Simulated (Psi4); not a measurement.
# A workflow on C2H4S (thiirane)

We compute a geometry optimisation (HF-3c/MINIX), then the harmonic vibrations (HF-3c/MINIX), then the energy (MP2-F12/cc-pVDZ-F12) of C2H4S (thiirane). 

The calculation is run with Psi4 1.11.

## Step 1: The system as given

C2H4S has 7 atoms, charge 0, and is taken as a singlet. As SMILES, `C1CS1`. All atoms were displaced at random from a relaxed shape. The run starts from this shape.

Bond lengths: C1–C2 1.583 Å, C1–S3 1.850 Å, C2–S3 1.811 Å, C1–H4 1.060 Å, C1–H5 1.134 Å, C2–H6 1.084 Å, C2–H7 1.068 Å. Some angles: C1–C2–S3 65.7°, C2–C1–S3 63.1°, C1–S3–C2 51.2°, C1–C2–H6 111.7°, C1–C2–H7 121.3°, S3–C2–H6 117.7°, S3–C2–H7 115.9°, C2–C1–H4 109.7°, C2–C1–H5 122.4°, S3–C1–H4 117.3°.

## Step 2: A geometry optimisation at HF-3c/MINIX (density fitting) (run 1)

c2h4s.in

```
memory 1600 MB

molecule molecule1 {
  C
  C 1 1.582515
  S 2 1.811329 1 65.65507
  H 1 1.060415 2 109.70273 3 -111.35592
  H 1 1.134329 4 117.69199 2 146.08203
  H 2 1.083555 1 111.69065 4 137.02561
  H 2 1.068325 6 115.5825 1 144.14949
  units angstrom
  symmetry c1
}

set geom_maxiter 60

opt('hf-3c')
```

Started as:

```bash
$ psi4 -n 1 c2h4s.in c2h4s.out
```

c2h4s.out:

```text
[...]
  Running in c1 symmetry.
[...]
  Nuclear repulsion =   99.629191607362202
[...]
  Multiplicity = 1
[...]
  Nalpha       = 16
  Nbeta        = 16
[...]
    Number of basis functions: 28
[...]
   @DF-RHF iter   1:  -473.02680362653251   -1.59487e+00   1.00155e-02 DIIS/ADIIS
[...]
   @DF-RHF iter   8:  -473.10286002405553   -2.27374e-13   3.03505e-09 DIIS
[...]
  @DF-RHF Final Energy:  -473.10286002405553
   => Energetics <=
    Nuclear Repulsion Energy =            100.4324072155781806
    One-Electron Energy =                -850.9143436501802853
    Two-Electron Energy =                 277.3959919035633561
    Total Energy =                       -473.1028600240555306
[...]
 Multipole Moments:
 ------------------------------------------------------------------------------------
     Multipole            Electronic (a.u.)      Nuclear  (a.u.)        Total (a.u.)
 ------------------------------------------------------------------------------------
 L = 1.  Multiply by 2.5417464519 to convert [e a0] to [Debye]
 Dipole X            :         -0.0004839            0.0005950            0.0001112
 Dipole Y            :         -3.6270447            4.3879552            0.7609106
 Dipole Z            :          0.0000840           -0.0000636            0.0000204
 Magnitude           :                                                    0.7609106
[...]
  -Total Gradient:
     Atom            X                  Y                   Z
    ------   -----------------  -----------------  -----------------
       1       -0.000088949225     0.000144605576    -0.000347098065
       2        0.000074299874     0.000002571820     0.000141580326
       3        0.000026459690    -0.000200726048     0.000058239842
       4        0.000007196575    -0.000011528069     0.000004152043
       5        0.000062367967     0.000015972458    -0.000004092934
       6       -0.000012820681     0.000037022653     0.000114383823
       7       -0.000068554199     0.000012081600     0.000032834964
[...]
    Final optimized geometry and variables:
    Molecular point group: c1
    Full point group: C1
    Geometry (in Angstrom), charge = 0, multiplicity = 1:
    C
    C             1    1.511774
    S             2    1.827128      1   65.573508
    H             1    1.084524      2  117.614076      3 -108.808045
    H             1    1.084469      4  113.970811      2  143.682137
    H             2    1.084611      1  117.662969      4  142.348516
    H             2    1.084487      6  113.926467      1  143.664804
    Psi4 run time: 0:00:05.96
[...]
```

The script printed:

```text
Optimizer: Optimization complete!
```

Wall time 7.5 s (1 thread of Intel Xeon Platinum 8259CL at 2.50GHz (Skylake/Cascade Lake), shared host); peak memory 0.22 GiB.

The path in brief:

| step | energy from the first frame kept (eV) | largest force (eV/Å) |
| --- | --- | --- |
| 0 | 0.0000 | 2.9911 |
| 1 | -0.2922 | 1.1421 |
| 2 | -0.3046 | 0.2681 |
| 3 | -0.3066 | 0.0537 |
| 4 | -0.3066 | 0.0199 |

After the run. Bond lengths: C1–C2 1.512 Å, C1–S3 1.827 Å, C2–S3 1.827 Å, C1–H4 1.085 Å, C1–H5 1.084 Å, C2–H6 1.085 Å, C2–H7 1.084 Å. Some angles: C1–C2–S3 65.6°, C2–C1–S3 65.6°, C1–S3–C2 48.9°, C1–C2–H6 117.7°, C1–C2–H7 117.6°, S3–C2–H6 116.9°, S3–C2–H7 116.9°, C2–C1–H4 117.6°, C2–C1–H5 117.7°, S3–C1–H4 116.9°.

## Step 3: The harmonic vibrations at HF-3c/MINIX (run 2)

calc.in

```
memory 1600 MB

molecule m {
  0 1
  C
  C 1 r2
  S 2 r3 1 a3
  H 1 r4 2 a4 3 d4
  H 1 r5 4 a5 2 d5
  H 2 r6 1 a6 5 d6
  H 2 r7 6 a7 1 d7

  r2 = 1.511774
  r3 = 1.827128
  a3 = 65.57351
  r4 = 1.084524
  a4 = 117.61411
  d4 = -108.80803
  r5 = 1.084469
  a5 = 113.97081
  d5 = 143.68216
  r6 = 1.084611
  a6 = 117.66298
  d6 = 0.00709
  r7 = 1.084487
  a7 = 113.92644
  d7 = 143.66472
}

set reference rks
set t 600.0
set rotational_symmetry_number 2
set scf_type pk

freq('hf-3c')
```

Started as:

```bash
$ psi4 -i calc.in -o calc.out -n 1
```

calc.out:

```text
[...]
  Running in c1 symmetry.
[...]
  Nuclear repulsion =  100.432414334799233
[...]
  Multiplicity = 1
[...]
  Nalpha       = 16
  Nbeta        = 16
[...]
    Number of basis functions: 28
[...]
   @RKS iter   1:  -473.03712843543900   -1.51951e+00   1.01567e-02 DIIS/ADIIS
[...]
  -Total Gradient:
     Atom            X                  Y                   Z
    ------   -----------------  -----------------  -----------------
       1       -0.000088615918     0.000138121306    -0.000329420140
       2        0.000074163227    -0.000004188566     0.000123861201
       3        0.000026466288    -0.000198279273     0.000058181333
       4        0.000000399538    -0.000008944069    -0.000002331763
       5        0.000068931860     0.000018654067    -0.000010613178
       6       -0.000006209643     0.000039779977     0.000120964331
       7       -0.000075135352     0.000014856563     0.000039358215
[...]
   @RKS iter  10:  -473.10291381514088   -3.41061e-13   3.19665e-09 DIIS
[...]
  @RKS Final Energy:  -473.10291381514088
   => Energetics <=
    Nuclear Repulsion Energy =            100.4324143347992191
    One-Electron Energy =                -850.9146338901399531
    Two-Electron Energy =                 277.3962212410986581
    Total Energy =                       -473.1029138151408802
[...]
  ==> Harmonic Vibrational Analysis <==
[...]
  Freq [cm^-1]                 742.3902            809.4545            927.2405
[...]
  IR activ [km/mol]            23.0055              0.0065              4.3687
[...]
  Freq [cm^-1]                1009.7538           1093.7317           1187.8621
[...]
  IR activ [km/mol]             0.0000              5.1656              0.0930
[...]
  Freq [cm^-1]                1295.6094           1299.5140           1334.4341
[...]
  IR activ [km/mol]            44.4461              0.2909              0.0000
[...]
  Freq [cm^-1]                1651.1674           1676.6363           3597.7014
[...]
  IR activ [km/mol]             2.8134              1.6954             129.2626
[...]
  Freq [cm^-1]                3611.7331           3727.3791           3732.0588
[...]
  IR activ [km/mol]            66.6349              0.5797             124.2841
[...]
  Total E_0, Enthalpy at 0 [K]                                                         -473.03981617 [Eh]
[...]
  Total H, Enthalpy at  600.00 [K]                                                     -473.02812195 [Eh]
[...]
  Total G, Gibbs energy at  600.00 [K]                                                 -473.09605514 [Eh]
[...]
```

Wall time 6.3 s (1 thread of Intel Xeon Platinum 8259CL at 2.50GHz (Skylake/Cascade Lake), shared host); peak memory 0.23 GiB.

## Step 4: A single-point energy at MP2-F12/cc-pVDZ-F12 (density fitting, density fitting for correlation) (run 3)

calc.py

```python
import psi4

psi4.set_memory('1600 MB')
psi4.set_num_threads(1)
psi4.set_output_file('psi4.out', False)

geom = psi4.geometry("""
0 1
C     -1.01848679     0.25967672    -0.96428378
C      1.19319575    -0.11863323     0.80401233
S     -1.67285738    -1.81248168     1.71957140
H     -0.91900216    -0.62148935    -2.81195972
H     -1.93294983     2.09368615    -0.96465416
H      1.75154368     1.46337934     1.98147422
H      2.76436696    -1.25030517     0.13266066
units au
""")

psi4.set_options({
    'basis': 'cc-pVDZ-F12',
    'freeze_core': 'true',
})

E, wfn = psi4.energy('mp2-f12', return_wfn=True)
print('E =', round(E, 9))
```

Started as:

```bash
$ python calc.py
```

psi4.out:

```text
[...]
  Running in c1 symmetry.
[...]
  Nuclear repulsion =  100.432412861842764
[...]
  Multiplicity = 1
[...]
  Nalpha       = 16
  Nbeta        = 16
[...]
    Number of basis functions: 135
[...]
   @DF-RHF iter   1:  -475.54671558036398   -3.36563e-01   2.43490e-03 DIIS/ADIIS
[...]
   @DF-RHF iter  11:  -475.60728741571785   -9.89075e-12   3.05263e-09 DIIS
[...]
    Orbital Energies [Eh]
    ---------------------
    Doubly Occupied:
       1A    -91.948890     2A    -11.279010     3A    -11.278329
       4A     -8.949575     5A     -6.630883     6A     -6.629386
       7A     -6.627549     8A     -1.132424     9A     -0.845836
      10A     -0.833818    11A     -0.664140    12A     -0.605917
      13A     -0.542816    14A     -0.434801    15A     -0.433281
      16A     -0.347918
[...]
  @DF-RHF Final Energy:  -475.60728741571785
   => Energetics <=
    Nuclear Repulsion Energy =            100.4324128618427636
    One-Electron Energy =                -853.7102499848494972
    Two-Electron Energy =                 277.6705497072888988
    Total Energy =                       -475.6072874157178489
[...]
 Multipole Moments:
 ------------------------------------------------------------------------------------
     Multipole            Electronic (a.u.)      Nuclear  (a.u.)        Total (a.u.)
 ------------------------------------------------------------------------------------
 L = 1.  Multiply by 2.5417464519 to convert [e a0] to [Debye]
 Dipole X            :         -1.9774614            2.4576599            0.4801985
 Dipole Y            :         -2.1142127            2.6276905            0.5134779
 Dipole Z            :          2.0210202           -2.5118331           -0.4908129
 Magnitude           :                                                    0.8574074
[...]
```

On the terminal:

```text
E = -476.189976946
```

It took 87 s on 1 thread of Intel Xeon Platinum 8259CL at 2.50GHz (Skylake/Cascade Lake), shared host; peak memory 4 GiB.

## Step 5: Results

```
                                                                  quantity             value
                               run 1, HF-3c/MINIX: total energy at the end     -473.10286 Eh
                                         run 1, HF-3c/MINIX: dipole moment            1.93 D
                                           run 1, HF-3c/MINIX: HOMO energy          -9.34 eV
                                           run 1, HF-3c/MINIX: LUMO energy           5.76 eV
                                         run 1, HF-3c/MINIX: HOMO–LUMO gap          15.10 eV
                                          run 2, HF-3c/MINIX: total energy     -473.10291 Eh
                            run 2, HF-3c/MINIX: lowest harmonic wavenumber          742 cm⁻¹
                           run 2, HF-3c/MINIX: highest harmonic wavenumber         3732 cm⁻¹
                                     run 2, HF-3c/MINIX: zero-point energy      165.7 kJ/mol
run 2, HF-3c/MINIX: ideal-gas entropy at 600 K (symmetry number 2 as used)  71.0 cal/(mol K)
                                  run 3, MP2-F12/cc-pVDZ-F12: total energy     -476.18998 Eh
           run 3, MP2-F12/cc-pVDZ-F12: HOMO energy (Hartree–Fock orbitals)          -9.47 eV
           run 3, MP2-F12/cc-pVDZ-F12: LUMO energy (Hartree–Fock orbitals)           1.45 eV
         run 3, MP2-F12/cc-pVDZ-F12: HOMO–LUMO gap (Hartree–Fock orbitals)          10.92 eV
   run 3, MP2-F12/cc-pVDZ-F12: correlation energy (7 core orbitals frozen)        -575.0 mEh
```

What this shows: The optimisation (run 1, HF-3c/MINIX) took 5 steps and changed the energy by -0.307 eV. All 15 modes (run 2, HF-3c/MINIX) are real, so the shape is a minimum at this level.
